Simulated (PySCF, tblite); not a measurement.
# C₃H₈N+: Lewis adducts, part 2 of 4

tblite 0.8.0 and PySCF 2.14.0. Atoms count from 0.

### Step 12. Optimising the geometry with GFN2-xTB

This step treats C4H11N, `CCN(C)C`.

What the job is given:

```
{"job": {"kind": "relax", "xc": "GFN2-xTB", "basis": "xTB"}, "charge": 0, "multiplicity": 1}
C     -0.617800     0.900500     0.984900
N     -0.100800     0.137400     0.113800
C      1.336300    -0.263800     0.223200
C     -0.836600    -0.422000    -1.009200
H     -1.695000     1.166100     0.902300
H     -0.051700     1.305700     1.809200
H      1.382000    -1.345200     0.283300
H      1.799300     0.217200     1.099700
H      1.837000     0.061400    -0.700000
H     -1.882400    -0.091600    -0.964000
H     -0.355900    -0.129000    -1.931300
H     -0.809500    -1.539800    -0.918300
C     -1.225500    -0.253000     1.821200
H     -0.863300    -1.310100     1.545300
H     -1.048600    -0.244000     2.927200
H     -2.345000    -0.411100     1.806200
```

What it wrote:

```text
step      E/eV     max force
  0    -461.66623   11.855
  1    -463.07641    6.577
  2    -463.91231    3.872
  3    -464.50882    1.742
  4    -464.61488    1.091
  5    -464.74918    0.524
  6    -464.77977    0.506
  7    -464.83562    0.316
  8    -464.85022    0.287
  9    -464.85960    0.196
 10    -464.86461    0.177
 11    -464.87005    0.172
 12    -464.87502    0.150
 13    -464.87977    0.176
 14    -464.88342    0.128
 15    -464.88595    0.107
 16    -464.88778    0.110
 17    -464.88951    0.112
 18    -464.89133    0.126
 19    -464.89348    0.136
 20    -464.89624    0.133
 21    -464.89977    0.155
 22    -464.90412    0.188
 23    -464.90928    0.244
 24    -464.91510    0.234
 25    -464.92136    0.177
 26    -464.92682    0.144
 27    -464.93034    0.146
 28    -464.93347    0.143
 29    -464.93749    0.180
 30    -464.94079    0.161
 31    -464.94367    0.175
 32    -464.94635    0.161
 33    -464.95223    0.185
 34    -464.95737    0.218
 35    -464.96422    0.216
 36    -464.96941    0.156
 37    -464.97200    0.122
 38    -464.97313    0.194
 39    -464.97491    0.126
 40    -464.97643    0.088
 41    -464.97795    0.077
 42    -464.97853    0.093
 43    -464.97975    0.113
 44    -464.98082    0.112
 45    -464.98215    0.089
 46    -464.98330    0.080
 47    -464.98436    0.089
 48    -464.98554    0.090
 49    -464.98729    0.130
 50    -464.98999    0.169
 51    -464.99396    0.161
 52    -464.99808    0.192
 53    -464.99710    0.283
 54    -465.00336    0.131
 55    -465.00496    0.095
 56    -465.00778    0.063
 57    -465.00859    0.069
 58    -465.00914    0.071
 59    -465.00952    0.064
 60    -465.00978    0.042
 61    -465.01009    0.037
 62    -465.01022    0.039
 63    -465.01048    0.034
 64    -465.01070    0.033
 65    -465.01099    0.041
 66    -465.01133    0.049
 67    -465.01174    0.057
 68    -465.01215    0.056
 69    -465.01256    0.044
 70    -465.01293    0.031
 71    -465.01324    0.029
 72    -465.01346    0.031
 73    -465.01360    0.029
 74    -465.01371    0.028
 75    -465.01384    0.026
 76    -465.01402    0.025
 77    -465.01424    0.033
 78    -465.01449    0.043
 79    -465.01478    0.047
 80    -465.01509    0.039
 81    -465.01534    0.027
 82    -465.01550    0.052
 83    -465.01564    0.025
 84    -465.01575    0.023
 85    -465.01585    0.018
 86    -465.01593    0.017
 87    -465.01601    0.020
 88    -465.01610    0.024
 89    -465.01622    0.028
 90    -465.01635    0.030
 91    -465.01647    0.025
 92    -465.01660    0.023
 93    -465.01674    0.026
 94    -465.01689    0.027
 95    -465.01701    0.022
 96    -465.01706    0.014
 97    -465.01708    0.011
 98    -465.01710    0.012
 99    -465.01712    0.014
100    -465.01716    0.018
101    -465.01721    0.020
102    -465.01727    0.023
103    -465.01732    0.019
104    -465.01737    0.014
105    -465.01740    0.011
106    -465.01742    0.011
107    -465.01744    0.015
108    -465.01747    0.016
109    -465.01751    0.021
110    -465.01756    0.020
111    -465.01762    0.019
112    -465.01769    0.025
113    -465.01776    0.027
114    -465.01783    0.018
115    -465.01787    0.012
116    -465.01789    0.009
```

The steps of the relaxation: (not every step is listed)

| step | energy from step 0 (eV) | largest force (eV/Å) |
| --- | --- | --- |
| 0 | 0.0000 | 11.8547 |
| 1 | -1.4102 | 6.5768 |
| 2 | -2.2461 | 3.8718 |
| 3 | -2.8426 | 1.7421 |
| 4 | -2.9487 | 1.0912 |
| 5 | -3.0830 | 0.5241 |
| 6 | -3.1135 | 0.5063 |
| 7 | -3.1694 | 0.3162 |
| 8 | -3.1840 | 0.2870 |
| 18 | -3.2251 | 0.1265 |
| 28 | -3.2672 | 0.1425 |
| 38 | -3.3069 | 0.1938 |
| 48 | -3.3193 | 0.0896 |
| 58 | -3.3429 | 0.0710 |
| 68 | -3.3459 | 0.0563 |
| 78 | -3.3483 | 0.0427 |
| 88 | -3.3499 | 0.0240 |
| 98 | -3.3509 | 0.0117 |
| 108 | -3.3512 | 0.0164 |
| 111 | -3.3514 | 0.0187 |
| 112 | -3.3515 | 0.0255 |
| 113 | -3.3515 | 0.0266 |
| 114 | -3.3516 | 0.0184 |
| 115 | -3.3516 | 0.0120 |
| 116 | -3.3517 | 0.0093 |

Close pairs (by a distance rule), those that changed most:

| bond | before (Å) | after (Å) | change (Å) |
| --- | --- | --- | --- |
| C0–N1 | 1.268 | 1.450 | +0.182 |
| C12–H13 | 1.151 | 1.087 | -0.064 |
| N1–C2 | 1.496 | 1.446 | -0.051 |
| C12–H15 | 1.131 | 1.087 | -0.043 |
| C12–H14 | 1.120 | 1.087 | -0.033 |
| C3–H11 | 1.122 | 1.101 | -0.021 |
| C0–H4 | 1.113 | 1.094 | -0.018 |
| C2–H6 | 1.084 | 1.101 | +0.017 |

The end geometry stands in the next job.

### Step 13. Harmonic vibrations with GFN2-xTB

What the job is given:

```
{"job": {"kind": "ir", "xc": "GFN2-xTB", "basis": "xTB"}, "charge": 0, "multiplicity": 1}
C     -0.711754     0.707801     1.166742
N     -0.018556     0.399528    -0.068679
C      1.244196    -0.278380     0.119787
C     -0.840918    -0.266697    -1.053532
H     -1.572300     1.329986     0.902784
H     -0.033230     1.317298     1.771204
H      1.136819    -1.325726     0.441807
H      1.832721     0.257958     0.862646
H      1.787772    -0.268625    -0.825443
H     -1.777567     0.277317    -1.163461
H     -0.317563    -0.252677    -2.010023
H     -1.066655    -1.314941    -0.803624
C     -1.193251    -0.483853     2.003967
H     -0.356344    -1.106777     2.310733
H     -1.694374    -0.120589     2.897423
H     -1.896408    -1.093165     1.441231
```

What it wrote:

```text
mode    cm-1     km/mol
  1      93.4      0.12
  2     197.7      0.17
  3     229.1      0.15
  4     246.6      0.06
  5     262.9      4.02
  6     401.5      3.63
  7     426.4      0.19
  8     488.5      9.29
  9     818.1      5.91
 10     825.7     10.74
 11     976.5      8.01
 12    1041.5      1.93
 13    1053.6     13.77
 14    1076.4      3.20
 15    1089.2      6.93
 16    1091.9     33.39
 17    1151.6     10.76
 18    1221.9      6.32
 19    1284.7     11.65
 20    1318.7      4.18
 21    1337.8     20.18
 22    1398.2      7.97
 23    1412.1      2.26
 24    1422.2      0.94
 25    1479.6      1.19
 26    1482.8      2.68
 27    1492.6      5.50
 28    1493.4      5.27
 29    1502.4      2.76
 30    1511.1      1.38
 31    1511.5      0.43
 32    2844.3     18.79
 33    2851.9    156.45
 34    2944.6     45.19
 35    2954.7     46.99
 36    2995.8      1.07
 37    3000.0     82.13
 38    3016.4     41.98
 39    3018.7     36.88
 40    3037.2     50.72
 41    3038.1     55.43
 42    3044.4     24.13
ZPE 383.319  H(298)-E 403.902  G(298)-E 305.533 kJ/mol  S 329.93 J/(mol K)
```

The strongest bands and the atoms that carry them (share of the mass-weighted mode):

| cm⁻¹ | km/mol | atoms |
| --- | --- | --- |
| 2852 | 156.4 | H6 48 %, H11 44 % |
| 2945 | 45.2 | H4 47 %, H5 43 % |
| 2955 | 47.0 | H5 49 %, H4 46 % |
| 3000 | 82.1 | H10 49 %, H8 44 % |
| 3016 | 42.0 | H7 92 % |
| 3019 | 36.9 | H9 92 % |
| 3037 | 50.7 | H13 60 %, H14 29 % |
| 3038 | 55.4 | H15 66 %, H13 14 %, H14 11 % |

### Step 14. Geometry optimisation at PBE0-D3(BJ)/def2-SVP

This step treats C₄H₁₁N, `CCN(C)C`.

Settings changed since step 13:

```diff
@@ -1,2 +1,2 @@
-{"job": {"kind": "ir", "xc": "GFN2-xTB", "basis": "xTB"}, "charge": 0, "multiplicity": 1}
+{"job": {"xc": "PBE0", "basis": "def2-SVP", "d3": "d3bj", "grid": 1, "kind": "geom"}, "charge": 0, "multiplicity": 1}
 C     -0.711754     0.707801     1.166742
```

What it wrote:

```text
step   0  E = -213.37559810  max force = 0.012350
step   1  E = -213.37717311  max force = 0.002800
step   2  E = -213.37720377  max force = 0.000172
step   3  E = -213.37720169  max force = 0.000088
step   4  E = -213.37719921  max force = 0.000041
optimisation converged
```

It took 28 s on 1 thread of Intel Xeon Platinum 8488C, shared host; peak memory 0.53 GiB.

Step by step:

| step | energy from step 0 (eV) | largest force component (eV/Å) |
| --- | --- | --- |
| 0 | 0.0000 | 0.6351 |
| 1 | -0.0429 | 0.1440 |
| 2 | -0.0437 | 0.0088 |
| 3 | -0.0436 | 0.0045 |
| 4 | -0.0436 | 0.0021 |

Distances of close pairs at the start and the end, largest changes first:

| bond | before (Å) | after (Å) | change (Å) |
| --- | --- | --- | --- |
| C12–H14 | 1.087 | 1.101 | +0.014 |
| C12–H15 | 1.087 | 1.101 | +0.014 |
| C12–H13 | 1.087 | 1.101 | +0.014 |
| C3–H9 | 1.089 | 1.102 | +0.013 |
| C2–H6 | 1.101 | 1.114 | +0.013 |
| C3–H11 | 1.101 | 1.114 | +0.013 |
| C2–H7 | 1.089 | 1.102 | +0.013 |
| C3–H10 | 1.090 | 1.102 | +0.012 |

The end geometry stands in the next job.

| at the end point | value |
| --- | --- |
| point group (found at 0.08 Å tolerance) | Cs |
| rotational constants (GHz, main isotopes) | 6.737, 3.933, 3.168 |
| dipole moment (D) | 0.49 |

### Step 15. Single point (C₄H₁₁N): wB97X-D3(BJ)/ma-def2-SVP

Geometry: PBE0-D3(BJ)/def2-SVP.

What the job is given:

```
{"job": {"kind": "sp", "xc": "wB97X", "basis": "ma-def2-SVP", "d3": "d3bj", "grid": 2}, "charge": 0, "multiplicity": 1}
C     -0.715659     0.680319     1.181592
N     -0.031960     0.376314    -0.056988
C      1.251518    -0.251473     0.099564
C     -0.850615    -0.245604    -1.061662
H     -1.583747     1.317088     0.936276
H     -0.041564     1.308989     1.789481
H      1.210084    -1.309541     0.445024
H      1.860620     0.311363     0.824604
H      1.790490    -0.247219    -0.861891
H     -1.785092     0.323020    -1.191993
H     -0.322695    -0.243784    -2.029215
H     -1.127702    -1.302200    -0.843909
C     -1.187026    -0.506377     2.021499
H     -0.347156    -1.146240     2.334099
H     -1.690856    -0.153816     2.934530
H     -1.903174    -1.137351     1.472317
```

What it wrote:

```text
coarse grid: 12232 points
cycle   1  E = -213.7176047678  dE =  4.699e-01  |g| = 2.307e-01  |ddm| = 3.853e+00
cycle   2  E = -213.7311782620  dE = -1.357e-02  |g| = 1.121e-01  |ddm| = 5.162e-01
cycle   3  E = -213.7335147194  dE = -2.336e-03  |g| = 4.511e-02  |ddm| = 2.562e-01
cycle   4  E = -213.7339577285  dE = -4.430e-04  |g| = 1.014e-02  |ddm| = 5.621e-02
cycle   5  E = -213.7339842883  dE = -2.656e-05  |g| = 2.641e-03  |ddm| = 2.087e-02
cycle   6  E = -213.7339868154  dE = -2.527e-06  |g| = 6.394e-04  |ddm| = 6.138e-03
final grid: 114920 points
cycle   7  E = -213.7541039258  dE = -1.556e-05  |g| = 2.192e-03  |ddm| = 2.878e-02
cycle   8  E = -213.7541047091  dE = -7.833e-07  |g| = 1.459e-03  |ddm| = 7.160e-03
cycle   9  E = -213.7541052204  dE = -5.113e-07  |g| = 1.160e-04  |ddm| = 1.501e-03
cycle  10  E = -213.7541052258  dE = -5.426e-09  |g| = 5.051e-05  |ddm| = 7.060e-04
converged SCF energy = -213.7541052258
```

Wall time 6 s (1 thread of Intel Xeon Platinum 8488C, shared host); peak memory 0.83 GiB.

### Step 16. Single point (C4H11N): wB97X-D3(BJ)/ma-def2-SVP in dichloromethane

Geometry: PBE0-D3(BJ)/def2-SVP.

Settings changed since step 15:

```diff
@@ -1,2 +1,2 @@
-{"job": {"kind": "sp", "xc": "wB97X", "basis": "ma-def2-SVP", "d3": "d3bj", "grid": 2}, "charge": 0, "multiplicity": 1}
+{"job": {"kind": "sp", "xc": "wB97X", "basis": "ma-def2-SVP", "d3": "d3bj", "grid": 2, "solvent": "dichloromethane"}, "charge": 0, "multiplicity": 1}
 C     -0.715659     0.680319     1.181592
```

What it wrote:

```text
final grid: 114920 points
cycle   1  E = -213.7570548299  dE = -2.412e-04  |g| = 8.731e-03  |ddm| = 2.423e-01
cycle   2  E = -213.7570800736  dE = -2.524e-05  |g| = 6.462e-03  |ddm| = 5.530e-02
cycle   3  E = -213.7570903568  dE = -1.028e-05  |g| = 1.571e-03  |ddm| = 1.482e-02
cycle   4  E = -213.7570923567  dE = -2.000e-06  |g| = 5.764e-04  |ddm| = 1.273e-02
cycle   5  E = -213.7570926324  dE = -2.757e-07  |g| = 1.550e-04  |ddm| = 4.296e-03
cycle   6  E = -213.7570926483  dE = -1.594e-08  |g| = 4.760e-05  |ddm| = 5.183e-04
cycle   7  E = -213.7570926508  dE = -2.550e-09  |g| = 6.763e-06  |ddm| = 4.463e-04
converged SCF energy = -213.7570926508
```

Run time: 7.1 s. Hardware: 1 thread of Intel Xeon Platinum 8488C, shared host; peak memory 0.98 GiB.

### Step 17. Single point (CH3−): wB97X-D3(BJ)/ma-def2-SVP in dichloromethane

Geometry: PBE0-D3(BJ)/def2-SVP.

What the job is given:

```
{"job": {"kind": "sp", "xc": "wB97X", "basis": "ma-def2-SVP", "d3": "d3bj", "grid": 2, "solvent": "dichloromethane"}, "charge": -1, "multiplicity": 1}
C      0.012388     0.009096     0.389627
H      0.983553     0.201593    -0.166310
H     -0.313105    -0.950109    -0.123410
H     -0.662452     0.749003    -0.145526
```

What it wrote:

```text
final grid: 27328 points
cycle   1  E = -39.9300162083  dE = -2.467e-03  |g| = 3.650e-02  |ddm| = 2.345e-01
cycle   2  E = -39.9303617581  dE = -3.455e-04  |g| = 2.581e-02  |ddm| = 8.338e-02
cycle   3  E = -39.9305906398  dE = -2.289e-04  |g| = 5.341e-03  |ddm| = 2.893e-02
cycle   4  E = -39.9306351016  dE = -4.446e-05  |g| = 1.413e-03  |ddm| = 3.161e-02
cycle   5  E = -39.9306405577  dE = -5.456e-06  |g| = 2.960e-04  |ddm| = 1.275e-02
cycle   6  E = -39.9306407326  dE = -1.749e-07  |g| = 5.141e-05  |ddm| = 2.507e-03
cycle   7  E = -39.9306407365  dE = -3.867e-09  |g| = 1.233e-05  |ddm| = 3.019e-04
converged SCF energy = -39.9306407365
```

Run time: 0.33 s. Hardware: 1 thread of Intel Xeon Platinum 8488C, shared host.

### Step 18. Geometry optimisation with GFN2-xTB

This step treats C3H11N2+, `C=[N+](C)C.N`.

What the job is given:

```
{"job": {"kind": "relax", "xc": "GFN2-xTB", "basis": "xTB"}, "charge": 1, "multiplicity": 1}
C     -0.617800     0.900500     0.984900
N     -0.100800     0.137400     0.113800
C      1.336300    -0.263800     0.223200
C     -0.836600    -0.422000    -1.009200
H     -1.695000     1.166100     0.902300
H     -0.051700     1.305700     1.809200
H      1.382000    -1.345200     0.283300
H      1.799300     0.217200     1.099700
H      1.837000     0.061400    -0.700000
H     -1.882400    -0.091600    -0.964000
H     -0.355900    -0.129000    -1.931300
H     -0.809500    -1.539800    -0.918300
N     -1.217600    -0.237100     1.810000
H     -1.260000    -0.045300     2.783500
H     -2.159400    -0.481700     1.513000
H     -0.666500    -1.095600     1.742100
```

What it wrote:

```text
step      E/eV     max force
  0    -472.17877    8.389
  1    -473.04202    4.695
  2    -473.61946    2.894
  3    -474.08265    1.731
  4    -474.17108    0.882
  5    -474.27081    0.785
  6    -474.32376    0.933
  7    -474.37808    0.644
  8    -474.40183    0.437
  9    -474.41789    0.412
 10    -474.43170    0.400
 11    -474.44423    0.275
 12    -474.45294    0.175
 13    -474.45777    0.134
 14    -474.46125    0.200
 15    -474.46535    0.214
 16    -474.47073    0.190
 17    -474.47878    0.225
 18    -474.48990    0.314
 19    -474.50130    0.285
 20    -474.51027    0.236
 21    -474.51787    0.217
 22    -474.52404    0.181
 23    -474.52969    0.167
 24    -474.53396    0.133
 25    -474.53621    0.111
 26    -474.53744    0.093
 27    -474.53860    0.081
 28    -474.53979    0.078
 29    -474.54063    0.071
 30    -474.54114    0.053
 31    -474.54152    0.052
 32    -474.54194    0.044
 33    -474.54237    0.058
 34    -474.54275    0.058
 35    -474.54310    0.050
 36    -474.54346    0.052
 37    -474.54379    0.037
 38    -474.54401    0.039
 39    -474.54417    0.042
 40    -474.54435    0.041
 41    -474.54461    0.042
 42    -474.54491    0.039
 43    -474.54519    0.044
 44    -474.54546    0.054
 45    -474.54586    0.065
 46    -474.54656    0.063
 47    -474.54771    0.068
 48    -474.54883    0.075
 49    -474.54971    0.090
 50    -474.55027    0.119
 51    -474.55110    0.070
 52    -474.55195    0.046
 53    -474.55275    0.052
 54    -474.55307    0.058
 55    -474.55352    0.065
 56    -474.55412    0.065
 57    -474.55492    0.049
 58    -474.55542    0.065
 59    -474.55542    0.112
 60    -474.55580    0.036
 61    -474.55594    0.027
 62    -474.55627    0.029
 63    -474.55644    0.026
 64    -474.55661    0.028
 65    -474.55673    0.035
 66    -474.55685    0.037
 67    -474.55697    0.031
 68    -474.55706    0.020
 69    -474.55713    0.019
 70    -474.55719    0.022
 71    -474.55729    0.026
 72    -474.55742    0.030
 73    -474.55758    0.033
 74    -474.55779    0.038
 75    -474.55807    0.042
 76    -474.55838    0.041
 77    -474.55862    0.033
 78    -474.55876    0.026
 79    -474.55884    0.022
 80    -474.55891    0.032
 81    -474.55899    0.039
 82    -474.55906    0.031
 83    -474.55911    0.019
 84    -474.55914    0.012
 85    -474.55918    0.011
 86    -474.55920    0.010
```

Relaxation path: (not every step is listed)

| step | energy from step 0 (eV) | largest force (eV/Å) |
| --- | --- | --- |
| 0 | 0.0000 | 8.3893 |
| 1 | -0.8632 | 4.6952 |
| 2 | -1.4407 | 2.8943 |
| 3 | -1.9039 | 1.7306 |
| 4 | -1.9923 | 0.8818 |
| 5 | -2.0920 | 0.7848 |
| 6 | -2.1450 | 0.9333 |
| 7 | -2.1993 | 0.6438 |
| 8 | -2.2231 | 0.4373 |
| 15 | -2.2866 | 0.2139 |
| 22 | -2.3453 | 0.1813 |
| 29 | -2.3619 | 0.0710 |
| 36 | -2.3647 | 0.0515 |
| 43 | -2.3664 | 0.0438 |
| 50 | -2.3715 | 0.1191 |
| 57 | -2.3761 | 0.0493 |
| 64 | -2.3778 | 0.0281 |
| 71 | -2.3785 | 0.0258 |
| 78 | -2.3800 | 0.0262 |
| 81 | -2.3802 | 0.0392 |
| 82 | -2.3803 | 0.0314 |
| 83 | -2.3803 | 0.0188 |
| 84 | -2.3804 | 0.0120 |
| 85 | -2.3804 | 0.0107 |
| 86 | -2.3804 | 0.0099 |

Distances of close pairs at the start and the end, largest changes first:

| bond | before (Å) | after (Å) | change (Å) |
| --- | --- | --- | --- |
| C0–N12 | 1.528 | 1.860 | +0.332 |
| N1–C2 | 1.496 | 1.446 | -0.050 |
| C0–N1 | 1.268 | 1.312 | +0.044 |
| C3–H11 | 1.122 | 1.092 | -0.030 |
| C0–H4 | 1.113 | 1.083 | -0.029 |
| N12–H13 | 0.993 | 1.017 | +0.024 |
| C2–H7 | 1.102 | 1.087 | -0.015 |
| C3–H9 | 1.098 | 1.087 | -0.011 |

The final coordinates are the input of the step that follows.

### Step 19. Vibrational analysis with GFN2-xTB

What the job is given:

```
{"job": {"kind": "ir", "xc": "GFN2-xTB", "basis": "xTB"}, "charge": 1, "multiplicity": 1}
C     -0.640708     0.790930     0.983645
N     -0.039961     0.182833    -0.012224
C      1.326632    -0.281359     0.084107
C     -0.767523    -0.314637    -1.159043
H     -1.574098     1.291448     0.755974
H     -0.003261     1.310417     1.688566
H      1.365353    -1.370352     0.151976
H      1.817859     0.149650     0.952554
H      1.875371     0.020170    -0.808131
H     -1.761475     0.123072    -1.200490
H     -0.232932    -0.046984    -2.070193
H     -0.855170    -1.402692    -1.127362
N     -1.352525    -0.416690     2.205813
H     -1.798496     0.106261     2.955966
H     -2.043883    -1.006049     1.748175
H     -0.613535    -0.999057     2.592974
```

What it wrote:

```text
mode    cm-1     km/mol
  1     116.7      0.11
  2     136.8     13.01
  3     139.2      1.86
  4     147.4      2.98
  5     210.1     12.11
  6     312.7    216.06
  7     394.1    139.92
  8     431.9     89.93
  9     463.2      0.83
 10     622.0     44.37
 11     660.1     41.94
 12     882.5     13.00
 13     955.3      0.66
 14    1041.0      0.10
 15    1060.9      7.58
 16    1105.6     20.70
 17    1111.8      4.41
 18    1119.0     43.56
 19    1151.3     25.70
 20    1212.0    200.33
 21    1294.1      1.11
 22    1382.0     12.59
 23    1416.0     12.89
 24    1422.9      1.63
 25    1446.5      0.01
 26    1457.4     21.34
 27    1465.5     28.16
 28    1469.3     73.87
 29    1471.3     48.22
 30    1476.6      7.49
 31    1574.0    204.14
 32    2989.1      9.16
 33    2991.8     10.51
 34    3024.7      2.18
 35    3028.1      4.40
 36    3040.0      1.83
 37    3057.9     10.46
 38    3058.5      2.18
 39    3067.7      2.67
 40    3376.4     58.67
 41    3404.1     45.20
 42    3406.8     40.11
ZPE 380.380  H(298)-E 403.674  G(298)-E 299.170 kJ/mol  S 350.51 J/(mol K)
```

Which atoms move in the most intense modes:

| cm⁻¹ | km/mol | atoms |
| --- | --- | --- |
| 313 | 216.1 | N12 31 %, C0 26 %, N1 22 % |
| 394 | 139.9 | C0 26 %, N1 16 %, C3 14 %, C2 14 % |
| 432 | 89.9 | N1 28 %, C0 24 % |
| 1212 | 200.3 | H14 24 %, H15 24 %, H13 23 % |
| 1469 | 73.9 | H15 34 %, H14 31 % |
| 1471 | 48.2 | H13 48 %, H14 18 %, H15 15 % |
| 1574 | 204.1 | N1 51 %, C0 32 % |
| 3376 | 58.7 | H13 36 %, H15 34 %, H14 29 % |

(Part 2 of 4 ends here.)
